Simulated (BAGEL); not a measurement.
**C3H7NO (dimethylformamide) at HF/6-31G(d) (density fitting with cc-pvqz-jkfit, spherical functions)**

What is the vertical ionisation energy of C3H7NO (dimethylformamide) at HF/6-31G* (density fitting with cc-pvqz-jkfit, spherical functions)? 

The results are computed with BAGEL 1.2.2.

1 further run of the same task is left out (set aside as unsound or not needed). Runs told in other sessions of the task aren't counted.

**1. The system as given**

C3H7NO: 12 atoms, total charge 0, spin state singlet. SMILES: `CN(C)C=O`. Geometry: relaxed at PBE0-D4/def2-TZVP. This is one conformer, not always the lowest.

Bond lengths: C1–N2 1.439 Å, N2–C3 1.436 Å, N2–C4 1.353 Å, C4–O5 1.210 Å, C1–H6 1.088 Å, C1–H7 1.095 Å, C1–H8 1.095 Å, C3–H9 1.095 Å, C3–H10 1.091 Å, C3–H11 1.095 Å, C4–H12 1.107 Å. Some angles: C1–N2–C3 118.0°, C1–N2–C4 120.3°, C3–N2–C4 121.7°, N2–C4–O5 125.7°, N2–C1–H6 108.3°, N2–C1–H7 110.7°, N2–C1–H8 110.7°, N2–C3–H9 111.1°, N2–C3–H10 109.6°, N2–C3–H11 111.2°.

**2. A single-point energy at HF/6-31G(d) (density fitting with cc-pvqz-jkfit, spherical functions)**

File input.json:

```json
{ "bagel": [

{
  "title": "molecule",
  "basis": "6-31gs.json",
  "df_basis": "cc-pvqz-jkfit",
  "angstrom": "true",
  "geometry": [
    { "atom": "C", "xyz": [   -1.241570,   -0.325000,    0.464820 ] },
    { "atom": "N", "xyz": [    0.012870,    0.145170,   -0.061240 ] },
    { "atom": "C", "xyz": [    1.140280,   -0.742280,   -0.008870 ] },
    { "atom": "C", "xyz": [    0.110330,    1.387660,   -0.586990 ] },
    { "atom": "O", "xyz": [   -0.789600,    2.192680,   -0.668500 ] },
    { "atom": "H", "xyz": [   -1.979020,    0.466830,    0.346660 ] },
    { "atom": "H", "xyz": [   -1.146260,   -0.577460,    1.525860 ] },
    { "atom": "H", "xyz": [   -1.577290,   -1.217370,   -0.073320 ] },
    { "atom": "H", "xyz": [    1.375440,   -1.021620,    1.023860 ] },
    { "atom": "H", "xyz": [    2.013580,   -0.250280,   -0.439540 ] },
    { "atom": "H", "xyz": [    0.947230,   -1.660410,   -0.574230 ] },
    { "atom": "H", "xyz": [    1.134020,    1.602090,   -0.948530 ] }
  ]
},
{
  "title": "hf"
},
{
  "title": "print",
  "file": "orbitals.molden",
  "orbitals": "true"
}

]}
```

The basis set 6-31G* is read from a file made from the Basis Set Exchange's data (not shown).

The run is started by

```sh
$ BAGEL_NUM_THREADS=1 BAGEL input.json > input.out
```

The program printed:

```text
* using 1 threads per process

  ===============================================================
  ===============================================================

  *** Geometry ***

  { "atom" : "C", "xyz" : [     -2.346227,     -0.614161,      0.878382 ] },
  { "atom" : "N", "xyz" : [      0.024321,      0.274332,     -0.115727 ] },
  { "atom" : "C", "xyz" : [      2.154817,     -1.402706,     -0.016762 ] },
  { "atom" : "C", "xyz" : [      0.208493,      2.622297,     -1.109250 ] },
  { "atom" : "O", "xyz" : [     -1.492128,      4.143565,     -1.263282 ] },
  { "atom" : "H", "xyz" : [     -3.739806,      0.882181,      0.655092 ] },
  { "atom" : "H", "xyz" : [     -2.166117,     -1.091241,      2.883458 ] },
  { "atom" : "H", "xyz" : [     -2.980646,     -2.300496,     -0.138555 ] },
  { "atom" : "H", "xyz" : [      2.599205,     -1.930582,      1.934815 ] },
  { "atom" : "H", "xyz" : [      3.805115,     -0.472961,     -0.830610 ] },
  { "atom" : "H", "xyz" : [      1.790005,     -3.137720,     -1.085137 ] },
  { "atom" : "H", "xyz" : [      2.142987,      3.027511,     -1.792462 ] },

  Number of auxiliary basis functions:      887

  Since a DF basis is specified, we compute 2- and 3-index integrals:
    o Being stored without compression. Storage requirement is 0.050 GB

  Number of basis functions:       84
  Number of electrons      :       40

    * METHOD: MOLECULE                             0.96

  *** RHF ***

  === Nuclear Repulsion ===
   182.5889573406

      * DIIS with orbital gradients will be used.

  === RHF iteration (6-31gs.json) ===
      0       -246.76111609          0.01988841           0.15
      1       -246.90900219          0.01290192           0.14
      2       -246.98479058          0.00235093           0.15
      3       -246.98800074          0.00101304           0.14
      4       -246.98853653          0.00020178           0.14
      5       -246.98861297          0.00011422           0.14
      6       -246.98863159          0.00004811           0.14
      7       -246.98863632          0.00001101           0.14
      8       -246.98863642          0.00000456           0.15
      9       -246.98863643          0.00000195           0.15
     10       -246.98863643          0.00000055           0.15
     11       -246.98863643          0.00000021           0.14
     12       -246.98863643          0.00000006           0.14
     13       -246.98863643          0.00000002           0.14
     14       -246.98863643          0.00000001           0.14
    * SCF iteration converged.

    * Permanent dipole moment:
           (   -0.855213,     1.341580,    -0.308820) a.u.

    * METHOD: HF                                   2.46

    * METHOD: PRINT                                0.02

  ===============================================================
```

It took 3.6 s on 1 thread of Arm Neoverse V1, shared host; peak memory 0.18 GiB.

**3. The doublet cation at the same level**

File calc.json:

```json
{ "bagel": [

{
  "title": "molecule",
  "basis": "6-31gs.json",
  "df_basis": "cc-pvqz-jkfit",
  "angstrom": true,
  "geometry": [
    { "atom": "C", "xyz": [      -1.241570,      -0.325000,       0.464820 ] },
    { "atom": "N", "xyz": [       0.012870,       0.145170,      -0.061240 ] },
    { "atom": "C", "xyz": [       1.140280,      -0.742280,      -0.008870 ] },
    { "atom": "C", "xyz": [       0.110330,       1.387660,      -0.586990 ] },
    { "atom": "O", "xyz": [      -0.789600,       2.192680,      -0.668500 ] },
    { "atom": "H", "xyz": [      -1.979020,       0.466830,       0.346660 ] },
    { "atom": "H", "xyz": [      -1.146260,      -0.577460,       1.525860 ] },
    { "atom": "H", "xyz": [      -1.577290,      -1.217370,      -0.073320 ] },
    { "atom": "H", "xyz": [       1.375440,      -1.021620,       1.023860 ] },
    { "atom": "H", "xyz": [       2.013580,      -0.250280,      -0.439540 ] },
    { "atom": "H", "xyz": [       0.947230,      -1.660410,      -0.574230 ] },
    { "atom": "H", "xyz": [       1.134020,       1.602090,      -0.948530 ] }
  ]
},

{
  "title": "uhf",
  "charge": 1,
  "nopen": 1
},

{
  "title": "print",
  "file": "orbitals.molden",
  "orbitals": true
}

]}
```

The basis set 6-31G* is read from a file made from the Basis Set Exchange's data (not shown).

The run is started by

```sh
$ BAGEL_NUM_THREADS=1 BAGEL calc.json > calc.out
```

The program printed:

```text
* using 1 threads per process

  ===============================================================
  ===============================================================

  *** Geometry ***

  { "atom" : "C", "xyz" : [     -2.346227,     -0.614161,      0.878382 ] },
  { "atom" : "N", "xyz" : [      0.024321,      0.274332,     -0.115727 ] },
  { "atom" : "C", "xyz" : [      2.154817,     -1.402706,     -0.016762 ] },
  { "atom" : "C", "xyz" : [      0.208493,      2.622297,     -1.109250 ] },
  { "atom" : "O", "xyz" : [     -1.492128,      4.143565,     -1.263282 ] },
  { "atom" : "H", "xyz" : [     -3.739806,      0.882181,      0.655092 ] },
  { "atom" : "H", "xyz" : [     -2.166117,     -1.091241,      2.883458 ] },
  { "atom" : "H", "xyz" : [     -2.980646,     -2.300496,     -0.138555 ] },
  { "atom" : "H", "xyz" : [      2.599205,     -1.930582,      1.934815 ] },
  { "atom" : "H", "xyz" : [      3.805115,     -0.472961,     -0.830610 ] },
  { "atom" : "H", "xyz" : [      1.790005,     -3.137720,     -1.085137 ] },
  { "atom" : "H", "xyz" : [      2.142987,      3.027511,     -1.792462 ] },

  Number of auxiliary basis functions:      887

  Since a DF basis is specified, we compute 2- and 3-index integrals:
    o Being stored without compression. Storage requirement is 0.050 GB

  Number of basis functions:       84
  Number of electrons      :       40

    * METHOD: MOLECULE                             0.98

  *** Open-shell HF ***

  === Nuclear Repulsion ===
   182.5889573406

      * DIIS with orbital gradients will be used.

  === UHF iteration (6-31gs.json) ===
      0       -246.42055322          0.03947847           0.31
      1       -246.54350122          0.03345234           0.31
      2       -246.59077814          0.02779224           0.30
      3       -246.68307610          0.00241703           0.31
      4       -246.68931650          0.00129171           0.31
      5       -246.69247792          0.00085431           0.31
      6       -246.69538361          0.00064346           0.30
      7       -246.69756915          0.00053058           0.30
      8       -246.69984777          0.00024226           0.31
      9       -246.69994643          0.00009743           0.31
     10       -246.69993392          0.00004221           0.30
     11       -246.69995654          0.00002704           0.30
     12       -246.69995660          0.00000941           0.30
     13       -246.69995762          0.00000297           0.31
     14       -246.69995765          0.00000138           0.31
     15       -246.69995766          0.00000055           0.30
     16       -246.69995767          0.00000022           0.29
     17       -246.69995767          0.00000010           0.30
     18       -246.69995767          0.00000006           0.31
     19       -246.69995767          0.00000005           0.31
     20       -246.69995767          0.00000004           0.29
     21       -246.69995767          0.00000003           0.29
     22       -246.69995767          0.00000003           0.29
     23       -246.69995767          0.00000002           0.29
     24       -246.69995767          0.00000001           0.30
     25       -246.69995767          0.00000001           0.29
    * SCF iteration converged.

    * S^2 (UHF) is 0.9862

    * Permanent dipole moment:
           (   -0.736027,     1.251345,    -0.304475) a.u.

    * METHOD: UHF                                  8.17

    * METHOD: PRINT                                0.02

  ===============================================================
```

Run time: 9.3 s. Hardware: 1 thread of Arm Neoverse V1, shared host; peak memory 0.18 GiB.

**4. Summary of results**

Level: HF/6-31G* (density fitting with cc-pvqz-jkfit, spherical functions).

```
                                          quantity          value
                      singlet C3H7NO: total energy  -246.98864 Eh
                     singlet C3H7NO: dipole moment         4.12 D
                       singlet C3H7NO: HOMO energy      -10.11 eV
                       singlet C3H7NO: LUMO energy        5.58 eV
                     singlet C3H7NO: HOMO–LUMO gap       15.69 eV
                      doublet cation: total energy  -246.69996 Eh
                              doublet cation: ⟨S²⟩          0.986
vertical ionisation energy (to the doublet cation)       7.855 eV
```

**Reading.** The vertical ionisation energy comes to 7.86 eV (181 kcal/mol). −ε(HOMO) before ionisation, 10.11 eV, is 2.25 eV above this ionisation energy. ⟨S²⟩ (doublet cation) is 0.99 where a pure doublet has 0.75: the reference is spin-contaminated.
